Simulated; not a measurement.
# Worked example: the enthalpy of C3H7Cl + H2S → C3H8S + HCl

Species: C3H7Cl (2-chloropropane) `CC(C)Cl`, singlet; H2S (hydrogen sulfide) `S`, singlet; C3H8S `CC(C)S`, singlet; HCl (hydrogen chloride), singlet. The partners trade Cl for SH: C–Cl and H–SH bonds give way to C–SH and H–Cl.

Shapes, held fixed at every level: PBE0-D4/def2-TZVP. Flexible molecules stand in one conformer, not always the lowest. Programs: an electronic-structure code. The zero-point and thermal terms to 298 K, harmonic and unscaled (PBE0-D4/def2-TZVP), stand in the table.

At HF/def2-SVP; 1 Eh = 2625.50 kJ/mol:

| species | energy (Eh) | H(298 K) − E (kJ/mol) | tabulated ΔfH (kJ/mol) |
| --- | --- | --- | --- |
| C3H7Cl | -576.956460 | 265.0 | -144.9 |
| H2S | -398.567031 | 49.9 | -20.5 |
| C3H8S | -515.583365 | 288.5 | -76.2 |
| HCl | -459.938258 | 26.6 | -92.2 |

Q: Work out the reaction enthalpy at 298 K from the calculation and from the table of heats.

A: 
1. Electronic: (-515.583365) + (-459.938258) − [(-576.956460) + (-398.567031)] = 0.001868 Eh = +4.9 kJ/mol.
2. Zero-point and thermal: (288.5) + (26.6) − [(265.0) + (49.9)] = +0.2 kJ/mol.
3. Computed ΔH = +5.1 kJ/mol.
4. From the heats of formation (Active Thermochemical Tables, CRC Handbook of Chemistry and Physics, NIST-JANAF tables): (-76.2) + (-92.2) − [(-144.9) + (-20.5)] = -3.0 kJ/mol.
5. Computed less tabulated: +8.1 kJ/mol. Tabulated heats carry uncertainties of their own.

Cost: 8 timed runs behind this (inputs of 2 to 12 atoms) took 0.1 s to 3.4 min of wall time each (median 2.6 s), on 2 to 4 threads of Arm Neoverse V1 (where recorded). Launch command of the longest: `dft run in.yaml --threads 2 --pin off --events-out ev --progress --plain --max-ram 4352MiB`. Some hosts were shared, so the times are rough. The program was a development build.
